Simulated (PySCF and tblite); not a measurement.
Values are calculated unless marked as measured or tabulated.
¹⁹F shifts (ppm against CFCl3, high frequency positive) of molecules with one F atom, averaged over conformers at 298.15 K: GIAO PBE0/pcSseg-1 (IEF-PCM, chloroform) on GFN2-xTB geometries, unscaled (PySCF, tblite).

Problem. Order them from the most to the least shielded.
A. FCc1ccccc1 (F bonded to C that bears C, F, H, H)
B. Nc1ccccc1F (F bonded to C that bears C, C, F)
C. OCc1ccc(F)cc1 (F bonded to C that bears C, C, F)
D. FC1CCCCC1 (F bonded to C that bears C, C, F, H)
E. CC(C)(C)F (F bonded to C that bears C, C, C, F)

Solution. A (-268 ppm), D (-210 ppm), E (-176 ppm), B (-154 ppm), C (-122 ppm).

Absolute values at such a level can be off by tens of ppm, and so can differences between unlike surroundings.

For scale, the study of FCc1ccccc1 took 17 s on 1 thread of AMD EPYC 9R45 96-Core, shared host (rough), launched as `OMP_NUM_THREADS=1 python ens_run.py task.json out`.
